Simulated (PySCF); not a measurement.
How strong are the bonds of 3-methoxypropanal?

Molecule: 3-methoxypropanal, `COCCC=O` (C4H8O2). Atom numbers as in the mapped SMILES `[CH3:1][O:2][CH2:3][CH2:4][CH:5]=[O:6]`.

Energies: M06-2X/def2-TZVP (PySCF, density fitting, integration grid level 3) on PBE0-D3(BJ)/def2-SVP structures. Zero-point and thermal terms (298.15 K, 1 bar) come from unscaled GFN2-xTB harmonic frequencies, with soft modes damped to free rotors in the entropy. These were taken at the GFN2-xTB minima.

```jsonl
{"bond": "C3–C4", "r / Å": "1.516", "radicals": "[CH2]OC + [CH2]C=O", "BDE(298 K) / kJ/mol": "327", "BDFE / kJ/mol": "269", "D₀ / kJ/mol": "321", "Dₑ / kJ/mol": "350"}
{"bond": "C4–C5", "r / Å": "1.506", "radicals": "[CH2]COC + [CH]=O", "BDE(298 K) / kJ/mol": "353", "BDFE / kJ/mol": "297", "D₀ / kJ/mol": "347", "Dₑ / kJ/mol": "376"}
{"bond": "C1–O2", "r / Å": "1.394", "radicals": "CH3• + [O]CCC=O", "BDE(298 K) / kJ/mol": "358", "BDFE / kJ/mol": "310", "D₀ / kJ/mol": "353", "Dₑ / kJ/mol": "386"}
{"bond": "C5–H", "r / Å": "1.120", "radicals": "COCC[C]=O + H•", "BDE(298 K) / kJ/mol": "368", "BDFE / kJ/mol": "332", "D₀ / kJ/mol": "362", "Dₑ / kJ/mol": "394"}
{"bond": "C4–H", "r / Å": "1.105", "radicals": "COC[CH]C=O + H•", "BDE(298 K) / kJ/mol": "376", "BDFE / kJ/mol": "341", "D₀ / kJ/mol": "370", "Dₑ / kJ/mol": "407"}
{"bond": "C3–H", "r / Å": "1.111", "radicals": "CO[CH]CC=O + H•", "BDE(298 K) / kJ/mol": "389", "BDFE / kJ/mol": "357", "D₀ / kJ/mol": "384", "Dₑ / kJ/mol": "417"}
{"bond": "C1–H", "r / Å": "1.108", "radicals": "[CH2]OCCC=O + H•", "BDE(298 K) / kJ/mol": "401", "BDFE / kJ/mol": "364", "D₀ / kJ/mol": "394", "Dₑ / kJ/mol": "431"}
```

Homolysis to relaxed radicals in the gas phase; the table need not hold every single bond outside rings.

Weakest of these: C3–C4 (327 kJ/mol); highest value: C1–H (401 kJ/mol).

Caveats: thermal terms of C4H7O2• come from a GFN2-xTB structure of other bonding; the order of C4–C5 and C1–O2, of C1–O2 and C5–H, of C5–H and C4–H is undecided: the gaps lie inside the method's error (some 10 kJ/mol, one structure a species); in free energy C3–H and C1–H (by 7.2 kJ/mol) differ by less than the method's error (some 10 kJ/mol), so that order is undecided; radicals beside a multiple bond are drawn in one resonance form, and their spin spreads.

Time and hardware: the PySCF run behind this (14 atoms in its input) took 16 min (wall time) on one thread of Arm Neoverse V1, with a peak memory of 0.63 GiB. The host was shared with other jobs.
